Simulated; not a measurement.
Ideal-gas functions of BH3OSi, SMILES `B1O[SiH2]1` at 500 K and 1 bar, from a frequency run at PBE0-D4/def2-TZVP.

Molar mass 57.92 g/mol, point group Cs (symmetry number 1), electronic degeneracy 1, moments of inertia 16.713, 50.909, 61.629 u Å². Harmonic wavenumbers (cm⁻¹, unscaled): 496, 559, 640, 655, 755, 774, 957, 998, 1340, 2238, 2254, 2691.

Use S(trans) = R[1.5 ln M + 2.5 ln T − 1.1517]; rotational temperatures θ = 24.2544 K / I; S(rot) = R[ln(√π/σ · √(T³/θAθBθC)) + 1.5]; for each mode x = 1.438777 ν̃/T, S = R[x/(eˣ − 1) − ln(1 − e⁻ˣ)] and H = RT x/(eˣ − 1); 1 cm⁻¹ = 0.0119627 kJ/mol; R = 8.31446 J/(mol·K).

**Question.** By hand: the entropy, in J/(mol·K).

**Answer.** Translation 170.2. Rotation: θ = 1.4512, 0.4764, 0.3936 K, giving 100.1. Vibration, mode by mode: 6.03, 5.20, 4.32, 4.18, 3.33, 3.19, 2.10, 1.92, 0.87, 0.10, 0.10, 0.03, in all 31.4. Electronic 0.0. Sum 301.7 J/(mol·K).

**Question.** By hand: H − E and G − E in kJ/mol, counted from the electronic energy.

**Answer.** Zero-point energy ½ × 14357 × 0.0119627 = 85.9; thermal vibration 10.6; translation, rotation and pV give 4 RT = 16.6. H − E = 113.1 kJ/mol, and G − E = 113.1 − 500 × 301.7/1000 = -37.7 kJ/mol.

Vibration gives 10 % of the entropy.

Wall times of runs on this molecule (6 atoms): PBE0-D4/def2-TZVP relaxation, 12 s; PBE0-D4/def2-TZVP vibrational analysis, 34 s. They ran on 2 threads of Arm Neoverse V1. The hosts were shared with other jobs. The program was a development build.
